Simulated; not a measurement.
**SrCo: from a trial structure to a relaxed crystal**

The calculation used an electronic-structure code, DFT PBE, scalar-relativistic, plane waves, PAW. Cutoff 420 eV, Γ-centred k mesh, Gaussian smearing, collinear spin, first started from parallel moments.

SrCo was placed on the tungsten carbide structure type (P-6m2, No. 187), with Sr in place of W, Co in place of C, at a guessed volume.

```
CELL_PARAMETERS angstrom
3.57188 0.00000 0.00000
-1.78594 3.09334 0.00000
0.00000 0.00000 3.48382
ATOMIC_POSITIONS crystal
Sr 0.00000 0.00000 0.00000
Co 0.66667 0.33333 0.50000
```

Cell and atoms relax at zero pressure; the relaxation can't lower the symmetry of the start. After a coarse first stage the cell is made exact in the group found at 0.06 Å.

The zero of energy is the elements' standard structures at the same level; no fitted shifts are applied.

**Question.** Describe the relaxed structure.

**Answer.** It keeps P-6m2 (No. 187). The result has the tungsten carbide structure. Conventional cell: a = 3.975 Å, c = 4.136 Å. Sr is coordinated by 6 Co at 3.09 Å; around Co lie 6 Sr at 3.09 Å.

```xyz
2
Lattice="3.9747 0.0000 0.0000 -1.9874 3.4422 0.0000 0.0000 0.0000 4.1363" Properties=species:S:1:pos:R:3 pbc="T T T"
Sr    0.0000    0.0000    0.0000
Co    1.9874    1.1474    2.0682
```

**Question.** What are its volume, energy, gap and moment?

**Answer.** The volume per atom is 28.30 Å³, the density is 4.30 g/cm³ and the energy over the elements is 0.90 eV/atom. The gap on the 18×18×14 mesh is 0 eV (a metal) and the net moment per atom is 0.59 μB. The largest site moment is 1.63 μB.

The final run used a 18×18×14 mesh on its 2-atom cell and 0.10 eV smearing. The k mesh leaves about 4 meV/atom of noise in metals. Symmetry constrained the relaxation, so the result can be a saddle point. The steps took roughly 6 core-minutes in all.